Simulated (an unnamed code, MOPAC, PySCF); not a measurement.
Noncovalent pair: C2H4 (SMILES C=C) (first 6 atoms) with C2H2 (SMILES C#C); geometry from B3LYP-D3(BJ)/def2-TZVP, rigid monomers moved along the line of their centres of mass till C2···H9 is 2.51 Å.
(charge 0, multiplicity 1):
```xyz
10

C     -0.3878    -0.5642    -0.4190
C      0.3435     0.5412    -0.4330
H      0.0664    -1.5477    -0.4226
H     -1.4705    -0.5308    -0.4056
H     -0.1107     1.5247    -0.4318
H      1.4262     0.5077    -0.4487
C      0.0221     0.0108     3.0639
C      0.0374     0.0191     4.2613
H      0.0095     0.0021     1.9987
H      0.0500     0.0278     5.3237
```

Counterpoise-corrected where a basis set is named; no monomer relaxation. Rows marked so take none.

Rows in STO-3G carry no dispersion term and start afresh at each structure. The state that AM1, PM3 reach isn't checked.

Run with the unnamed code (Gaussian basis) for Hartree–Fock, density functionals and correlated methods; MOPAC for AM1, PM3 (differences of heats of formation); PySCF for STO-3G rows. Values without a source in brackets are computed.

Task: One of these levels gives -1.21 kcal/mol for the interaction energy. Which?
A. PM3
B. HF/STO-3G (no counterpoise)
C. AM1
D. HF/aug-cc-pVTZ

Result: A, PM3. The others give -0.55 (AM1), 0.10 (HF/STO-3G (no counterpoise)), 0.96 (HF/aug-cc-pVTZ)

The unnamed code is an electronic-structure program.
